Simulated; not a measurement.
Input for the program: U-CCSD(T)/6-31G on P2, a point of a bond scan (R = 5.102 Å).

Input:
```yaml
crystal:
  periodic: [false, false, false]
  atoms:
    - {symbol: P, position_ang: [-0.00000000, -0.00000000, -0.94474718]}
    - {symbol: P, position_ang: [0.00000000, 0.00000000, 4.15688759]}
basis:
  gaussian:
    orbitals: 6-31G
correlation: {method: ccsd_t, electrons: outside_noble_gas}
scf: {omitted_lower_state_checks: [cluster_reference]}
magnetization: {spin_polarized: true, initial_magnetization: 0}
```

Problem. What total energy does the run end on?

Solution. -681.4100 hartree (reference determinant -681.3781, T1 diagnostic 0.005). Its determinant has ⟨S²⟩ = 3.00, a mixture of spin states.
